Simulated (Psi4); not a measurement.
**CH3F (fluoromethane): M06-2X/cc-pVTZ (sweep point 8)**

What is the vertical electron affinity of CH3F (fluoromethane) at M06-2X/cc-pVTZ (sweep point 8)? 

The calculation is run with Psi4 1.11.

5 further runs of the same task are left out: 3 that didn't finish, 2 set aside as unsound or not needed.

## Step 1: The molecule

CH3F: 5 atoms, total charge 0, spin state singlet. SMILES: `CF`. The coordinates come from a PBE0-D4/def2-TZVP relaxation.

Bond lengths: C1–F2 1.376 Å, C1–H3 1.092 Å, C1–H4 1.092 Å, C1–H5 1.092 Å. Angles: F2–C1–H3 109.1°, F2–C1–H4 109.1°, F2–C1–H5 109.1°, H3–C1–H4 109.9°, H3–C1–H5 109.9°, H4–C1–H5 109.9°.

## Step 2: The energy at M06-2X/cc-pVTZ (sweep point 8)

ch3f.inp

```
memory 1600 mb

molecule {
  0 1
  C     -0.09580911     0.06217199     0.01473986
  F      2.06754935    -1.34265041    -0.31860782
  H     -1.73609139    -1.18466931    -0.10960412
  H     -0.19804330     1.50422200    -1.45886857
  H     -0.03741658     0.96092573     1.87215167
  units au
  symmetry c1
}

set {
  basis cc-pVTZ
  puream true
  scf_type pk
  dft_radial_points 99
  dft_spherical_points 590
}

e_tot = energy('m06-2x')
```

Run with:

```bash
$ psi4 -n 1 ch3f.inp ch3f.out
```

ch3f.out:

```text
[...]
  Running in c1 symmetry.
[...]
  Nuclear repulsion =   37.451250130287569
[...]
  Multiplicity = 1
[...]
  Nalpha       = 9
  Nbeta        = 9
[...]
    Number of basis functions: 102
[...]
   @RKS iter   1:  -139.67564284137549   -4.11248e-01   3.74529e-03 DIIS/ADIIS
[...]
   @RKS iter   7:  -139.73883017534661   -3.87448e-08   2.04303e-07 DIIS
[...]
    Orbital Energies [Eh]
    ---------------------
    Doubly Occupied:
       1A    -25.220469     2A    -10.608585     3A     -1.334990
       4A     -0.798093     5A     -0.571902     6A     -0.571887
       7A     -0.568462     8A     -0.424942     9A     -0.424925
[...]
  @RKS Final Energy:  -139.73883017534661
   => Energetics <=
    Nuclear Repulsion Energy =             37.4512501302875691
    One-Electron Energy =                -266.6156153627263166
    Two-Electron Energy =                  97.5763689126443410
    DFT Exchange-Correlation Energy =      -8.1508338555522162
    Empirical Dispersion Energy =           0.0000000000000000
    VV10 Nonlocal Energy =                  0.0000000000000000
    Total Energy =                       -139.7388301753466067
[...]
 Multipole Moments:
 ------------------------------------------------------------------------------------
     Multipole            Electronic (a.u.)      Nuclear  (a.u.)        Total (a.u.)
 ------------------------------------------------------------------------------------
 L = 1.  Multiply by 2.5417464519 to convert [e a0] to [Debye]
 Dipole X            :          2.4633055           -3.0609235           -0.5976180
 Dipole Y            :         -1.5997849            1.9878344            0.3880495
 Dipole Z            :         -0.3795386            0.4716312            0.0920926
 Magnitude           :                                                    0.7184781
[...]
```

Wall time 17 s (1 thread of Intel Xeon 6975P-C (Granite Rapids), shared host); peak memory 0.72 GiB.

## Step 3: The doublet anion, same level

ch3f.dat

```
memory 1600 mb

molecule system {
  -1 2
  C     -0.09580911     0.06217199     0.01473986
  F      2.06754935    -1.34265041    -0.31860782
  H     -1.73609139    -1.18466931    -0.10960412
  H     -0.19804330     1.50422200    -1.45886857
  H     -0.03741658     0.96092573     1.87215167
  units au
  symmetry c1
}

set basis cc-pVTZ
set reference uks
set puream true
set scf_type pk
set dft_radial_points 99
set dft_spherical_points 590
set maxiter 100

result, w = energy('m06-2x', return_wfn=True)
print_variables()
```

Run with:

```bash
$ psi4 -n 1 ch3f.dat ch3f.out
```

ch3f.out:

```text
[...]
  Running in c1 symmetry.
[...]
  Nuclear repulsion =   37.451250130287569
[...]
  Multiplicity = 2
[...]
  Nalpha       = 10
  Nbeta        = 9
[...]
    Number of basis functions: 102
[...]
   @UKS iter   1:  -139.31611025943033   -5.17150e-02   6.83006e-03 DIIS/ADIIS
[...]
   @UKS iter  11:  -139.62611723123169   -2.65330e-08   4.31164e-07 DIIS
[...]
   @S^2 Observed:                7.505829080E-01
[...]
    Orbital Energies [Eh]
    ---------------------
    Alpha Occupied:
       1A    -25.017493     2A    -10.370325     3A     -1.132268
       4A     -0.578872     5A     -0.360859     6A     -0.360042
       7A     -0.360031     8A     -0.206391     9A     -0.206370
      10A      0.146462
    Alpha Virtual:
      11A      0.305206    12A      0.305208    13A      0.323572
      14A      0.459226    15A      0.459228    16A      0.587462
      17A      0.669353    18A      0.669770    19A      0.669802
      20A      0.699697    21A      0.811641    22A      0.811651
      23A      0.900987    24A      1.081365    25A      1.081370
[...]
  @UKS Final Energy:  -139.62611723123169
   => Energetics <=
    Nuclear Repulsion Energy =             37.4512501302875691
    One-Electron Energy =                -270.3562889875385054
    Two-Electron Energy =                 101.5176313240840216
    DFT Exchange-Correlation Energy =      -8.2387096980647900
    Empirical Dispersion Energy =           0.0000000000000000
    VV10 Nonlocal Energy =                  0.0000000000000000
    Total Energy =                       -139.6261172312316887
[...]
 Multipole Moments:
 ------------------------------------------------------------------------------------
     Multipole            Electronic (a.u.)      Nuclear  (a.u.)        Total (a.u.)
 ------------------------------------------------------------------------------------
 L = 1.  Multiply by 2.5417464519 to convert [e a0] to [Debye]
 Dipole X            :          4.2348071           -3.0609235            1.1738835
 Dipole Y            :         -2.7502827            1.9878344           -0.7624483
 Dipole Z            :         -0.6525246            0.4716312           -0.1808934
 Magnitude           :                                                    1.4114009
[...]
```

Run time: 41 s. Hardware: 1 thread of Intel Xeon 6975P-C (Granite Rapids), shared host; peak memory 0.72 GiB.

## Step 4: Summary of results

Level: M06-2X/cc-pVTZ (sweep point 8).

| quantity | value |
| --- | --- |
| singlet CH3F: total energy | -139.73883 Eh |
| singlet CH3F: dipole moment | 1.83 D |
| singlet CH3F: HOMO energy | -11.56 eV |
| singlet CH3F: LUMO energy | 2.11 eV |
| singlet CH3F: HOMO–LUMO gap | 13.67 eV |
| doublet anion: total energy | -139.62612 Eh |
| doublet anion: HOMO energy (highest over α and β) | 3.99 eV |
| doublet anion: LUMO energy (lowest over α and β) | 5.30 eV |
| doublet anion: ⟨S²⟩ | 0.751 |
| vertical electron affinity (to the doublet anion) | -3.067 eV |

The anion lies 3.07 eV (71 kcal/mol) above the neutral: the electron isn't bound at this level, and such a value depends on the basis. Without diffuse functions anions come out too high. The HOMO (doublet anion) lies at positive energy, 3.99 eV; only total energies tell whether the electron is bound.
